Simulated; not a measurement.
Input for the program: R-BHLYP/def2-TZVPPD on HF (SMILES F). Files ending in .json are basis or fitting sets from the Basis Set Exchange.

Input:
```yaml
crystal:
  periodic: [false, false, false]
  atoms:
    - {symbol: F, position_ang: [-0.30930747, -0.02402792, -0.31728572]}
    - {symbol: H, position_ang: [-0.24903741, -0.01129726, 0.60755849]}
basis:
  gaussian:
    orbitals: def2-TZVPPD.json
hamiltonian:
  xc: {name: BHLYP}
scf: {lower_state_search: off}
```

The head of its log:

```
WARN dft: RAYON_NUM_THREADS=2 ignored (pool sized by the plan → 2); use --threads N
Functional definition: BHLYP
these checks for a lower state are left out or cut short: stability, starts, cluster_reference, orbital_swaps, neighbouring_geometries, increment
integrals: 0.00 GiB planned
278 factors; their error is unknown
mean field: 0.09 GiB planned
mean field evaluation 1: about -2732.1816 eV, gradient 3.0e1 eV
mean field evaluation 2: about -2731.8464 eV, gradient 3.6e1 eV
```

Q: Predict the final total energy.

A: -100.4534 hartree.
